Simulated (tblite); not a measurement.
Species: 3-methyl-1,4-pentadiene, C6H10.
Bonds: C1–C2 (double), C2–C3, C3–C4, C3–C5, C5–C6 (double). Hydrogens: H7, H8 on C1; H9 on C2; H10 on C3; H11, H12, H13 on C4; H14 on C5; H15, H16 on C6.

Computed with GFN2-xTB (tblite), gas phase: Langevin dynamics at 300 K from the optimised GFN2-xTB geometry, time step 0.5 fs, friction 0.01 fs⁻¹, 2000 steps.

Start geometry:
```
atom  x, y, z in Å
C1      1.916   -0.579    1.397
C2      0.920   -0.929    0.606
C3      0.071   -0.015   -0.237
C4      0.526    1.444   -0.222
C5     -1.346   -0.114    0.260
C6     -2.355   -0.607   -0.432
H7      2.457   -1.310    1.974
H8      2.247    0.440    1.504
H9      0.630   -1.971    0.538
H10     0.105   -0.386   -1.269
H11    -0.116    2.035   -0.872
H12     0.465    1.854    0.783
H13     1.550    1.528   -0.577
H14    -1.497    0.254    1.267
H15    -2.228   -0.981   -1.435
H16    -3.353   -0.656   -0.029
```

The statistics below take the 31 frames saved every 25 fs from 250 to 1000 fs; their kinetic temperature (all 3N coordinates) averages 310 K.

Problem. How do the bond lengths spread?

Solution. 
```
  bond  start (Å)  mean (Å)  standard deviation (Å)  shortest (Å)  longest (Å)
 C1=C2      1.319     1.321                   0.019         1.276        1.369
 C2–C3      1.506     1.514                   0.033         1.446        1.586
 C3–C4      1.528     1.531                   0.040         1.436        1.618
 C3–C5      1.505     1.513                   0.032         1.453        1.580
 C5=C6      1.319     1.324                   0.025         1.265        1.376
 C1–H7      1.077     1.081                   0.024         1.025        1.127
 C1–H8      1.076     1.080                   0.034         1.020        1.142
 C2–H9      1.084     1.087                   0.026         1.020        1.161
C3–H10      1.097     1.094                   0.033         1.015        1.155
C4–H11      1.088     1.094                   0.031         1.029        1.156
C4–H12      1.087     1.093                   0.027         1.043        1.146
C4–H13      1.087     1.090                   0.025         1.045        1.135
C5–H14      1.082     1.090                   0.037         1.026        1.177
C6–H15      1.078     1.083                   0.043         0.993        1.190
C6–H16      1.077     1.087                   0.050         0.987        1.191
```

Problem. Give the same statistics for bond angles, one of each kind among heavy atoms.

Solution. 
```json
{"angle": "C1–C2–C3", "start (°)": "126.9", "mean (°)": "127.1", "standard deviation (°)": "3.8", "smallest (°)": "117.8", "largest (°)": "134.2"}
{"angle": "C2–C3–C4", "start (°)": "114.0", "mean (°)": "114.1", "standard deviation (°)": "3.3", "smallest (°)": "106.9", "largest (°)": "122.2"}
{"angle": "C2–C3–C5", "start (°)": "107.8", "mean (°)": "107.9", "standard deviation (°)": "2.9", "smallest (°)": "101.1", "largest (°)": "113.6"}
{"angle": "C4–C3–C5", "start (°)": "109.9", "mean (°)": "110.7", "standard deviation (°)": "3.1", "smallest (°)": "104.5", "largest (°)": "118.5"}
{"angle": "C3–C5–C6", "start (°)": "124.9", "mean (°)": "124.7", "standard deviation (°)": "4.1", "smallest (°)": "117.6", "largest (°)": "135.8"}
```

Problem. How far does each atom move about its mean position (frames aligned on the start, all atoms weighted alike), and what rms force does it feel?

Solution. 
```csv
atom,rms displacement (Å),rms force (eV/Å)
C1,0.18,1.91
C2,0.16,1.86
C3,0.10,2.46
C4,0.10,1.78
C5,0.12,2.32
C6,0.15,2.74
H7,0.20,0.94
H8,0.49,1.22
H9,0.46,0.93
H10,0.18,1.17
H11,0.19,1.04
H12,0.21,0.94
H13,0.22,0.96
H14,0.27,1.18
H15,0.30,1.38
H16,0.23,1.75
```

The displacements run from 0.10 to 0.49 Å, the largest at H8.

Problem. How widely does the potential energy scatter, against a harmonic estimate?

Solution. Mean 0.58 eV above the start, standard deviation 0.131 eV, range 0.33 to 0.98 eV. For 42 classical harmonic modes at 300 K the canonical values are 42kT/2 = 0.54 eV and kT·√(42/2) = 0.118 eV.

The run is classical and short, so these are rough statistics of one trajectory.

The cost below is that of the whole dynamics run. The run took 13 s of wall time on one thread of an Intel Xeon at 2.70 GHz (shared host), and the process peaked at 0.18 GiB of memory.
